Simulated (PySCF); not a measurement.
**One shape, several levels: C4H3Cl (SMILES ClC1=CC=C1)**

Wanted: a comparison of 3 runs (MP2/cc-pVDZ, MP2/cc-pV(D+d)Z, MP2/cc-pVTZ) of C4H3Cl. Input form: a Python script.

The calculation is run with PySCF 2.14.0.

### 1 The system as given

C4H3Cl has 8 atoms, charge 0, and is taken as a singlet. As SMILES, `ClC1=CC=C1`. The coordinates come from a PBE0-D4/def2-TZVP relaxation.

Bond lengths: Cl1–C2 1.688 Å, C2–C3 1.328 Å, C3–C4 1.566 Å, C2–C5 1.564 Å, C4–C5 1.326 Å, C3–H6 1.079 Å, C4–H7 1.081 Å, C5–H8 1.079 Å. Some angles: Cl1–C2–C3 135.7°, Cl1–C2–C5 132.4°, C3–C2–C5 91.9°, C2–C3–C4 88.0°, C3–C4–C5 91.9°, C2–C5–C4 88.2°, C2–C3–H6 136.1°, C4–C3–H6 135.9°, C3–C4–H7 133.3°, C5–C4–H7 134.8°.

### 2 The energy at MP2/cc-pVDZ (run 1)

Input file run.py:

```python
# ClC1=CC=C1
from pyscf import gto, scf, mp

system = gto.M(
    atom='''
Cl      -1.472600      -0.605400       2.060600
C       -0.480100      -0.166300       0.767800
C        0.488500       0.720200       0.571400
C        0.596500       0.195400      -0.899700
C       -0.370800      -0.689800      -0.701700
H        0.985300       1.472600       1.163300
H        1.223500       0.463500      -1.738400
H       -0.878200      -1.447100      -1.278800
''',
    max_memory=1860,
    charge=0,
    spin=0,
    basis='cc-pvdz',
    verbose=4,
)

calc0 = scf.RHF(system)
calc0.conv_tol = 1e-10
calc0.kernel()
if not calc0.converged:
    calc0 = calc0.newton().run(calc0.mo_coeff, calc0.mo_occ)

pt = mp.MP2(calc0, frozen=9).run()
e_tot = pt.e_tot
print('E(%s) = %.9f' % ('MP2', e_tot))
```

On the command line:

```bash
$ OMP_NUM_THREADS=1 python run.py
```

Log:

```text
PySCF version 2.14.0

[... 68 lines left out ...]
converged SCF energy = -612.579421052993
[... 1 line left out ...]
******** <class 'pyscf.mp.mp2.RMP2'> ********
nocc = 13, nmo = 80
frozen orbitals 9
E(RMP2) = -613.233936058025  E_corr = -0.65451500503134
E(SCS-RMP2) = -613.217768928045  E_corr = -0.638347875052191
E_corr(same-spin) = -0.169696304983172
E_corr(oppo-spin) = -0.484818700048167
E(MP2) = -613.233936058
```

Wall time 2.4 s (1 thread of Arm Neoverse V1, shared host); peak memory 0.21 GiB.

### 3 The energy at MP2/cc-pV(D+d)Z (run 2)

Input file start.xyz:

```xyz
8

Cl    -1.472600    -0.605400     2.060600
C     -0.480100    -0.166300     0.767800
C      0.488500     0.720200     0.571400
C      0.596500     0.195400    -0.899700
C     -0.370800    -0.689800    -0.701700
H      0.985300     1.472600     1.163300
H      1.223500     0.463500    -1.738400
H     -0.878200    -1.447100    -1.278800
```

Input file calc.py:

```python
# ClC1=CC=C1
from pyscf import gto, scf, mp

mol = gto.Mole()
mol.atom = 'start.xyz'
mol.spin = 0
mol.max_memory = 1860
mol.verbose = 4
mol.basis = 'cc-pv(d+d)z'
mol.build()

mf = scf.RHF(mol)
mf.conv_tol = 1e-10
mf.kernel()
if not mf.converged:
    mf = mf.newton().run(mf.mo_coeff, mf.mo_occ)

pt = mp.MP2(mf, frozen=9).run()
etot = pt.e_tot
print(f'total energy: {etot:.8f} hartree')
```

On the command line:

```bash
$ OMP_NUM_THREADS=1 python calc.py
```

Log:

```text
PySCF version 2.14.0

[... 68 lines left out ...]
converged SCF energy = -612.582080391311
[... 1 line left out ...]
******** <class 'pyscf.mp.mp2.RMP2'> ********
nocc = 13, nmo = 85
frozen orbitals 9
E(RMP2) = -613.239553912353  E_corr = -0.657473521041469
E(SCS-RMP2) = -613.223293502492  E_corr = -0.641213111180841
E_corr(same-spin) = -0.170486670079525
E_corr(oppo-spin) = -0.486986850961944
total energy: -613.23955391 hartree
```

Wall time 2.9 s (1 thread of Arm Neoverse V1, shared host); peak memory 0.23 GiB.

### 4 A single-point energy at MP2/cc-pVTZ (run 3)

Input file input.py:

```python
# ClC1=CC=C1
from pyscf import gto, mp

molecule = gto.M(
    atom='''
Cl    -1.472600    -0.605400     2.060600
C     -0.480100    -0.166300     0.767800
C      0.488500     0.720200     0.571400
C      0.596500     0.195400    -0.899700
C     -0.370800    -0.689800    -0.701700
H      0.985300     1.472600     1.163300
H      1.223500     0.463500    -1.738400
H     -0.878200    -1.447100    -1.278800
''',
    verbose=4,
    max_memory=1860,
    basis='cc-pvtz',
    charge=0,
    spin=0,
)

mf = molecule.RHF()
mf.conv_tol = 1e-10
mf.kernel()
if not mf.converged:
    mf = mf.newton().run(mf.mo_coeff, mf.mo_occ)

pt = mp.MP2(mf, frozen=9).run()
e_final = pt.e_tot
print('E(%s) = %.9f' % ('MP2', e_final))
```

On the command line:

```bash
$ OMP_NUM_THREADS=1 python input.py
```

Log:

```text
PySCF version 2.14.0

[... 68 lines left out ...]
converged SCF energy = -612.635056115927
[... 1 line left out ...]
******** <class 'pyscf.mp.mp2.RMP2'> ********
nocc = 13, nmo = 187
frozen orbitals 9
E(RMP2) = -613.449677156436  E_corr = -0.814621040509132
E(SCS-RMP2) = -613.437824532875  E_corr = -0.802768416947836
E_corr(same-spin) = -0.20166557499591
E_corr(oppo-spin) = -0.612955465513221
E(MP2) = -613.449677156
```

Run time: 53 s. Hardware: 1 thread of Arm Neoverse V1, shared host; peak memory 2.8 GiB.

### 5 Overview of the runs

```
run            level  energy (Eh)  dipole moment (D) of the reference  HOMO energy (eV)  LUMO energy (eV)  wall time
  1      MP2/cc-pVDZ  -613.233936                                1.52             -7.78              2.28      2.4 s
  2  MP2/cc-pV(D+d)Z  -613.239554                                1.49             -7.78              2.27      2.9 s
  3      MP2/cc-pVTZ  -613.449677                                1.48             -7.81              2.09       53 s
```

### 6 What came out

| quantity | value |
| --- | --- |
| run 3: total energy | -613.44968 Eh |
| run 3: dipole moment (Hartree–Fock density) | 1.48 D |
| run 3: HOMO energy (Hartree–Fock orbitals) | -7.81 eV |
| run 3: LUMO energy (Hartree–Fock orbitals) | 2.09 eV |
| run 3: HOMO–LUMO gap (Hartree–Fock orbitals) | 9.89 eV |
| run 3: correlation energy (9 core orbitals frozen) | -814.6 mEh |

Over the runs the total energy spans 5.871 eV. All runs together took 59 s, the longest 53 s.
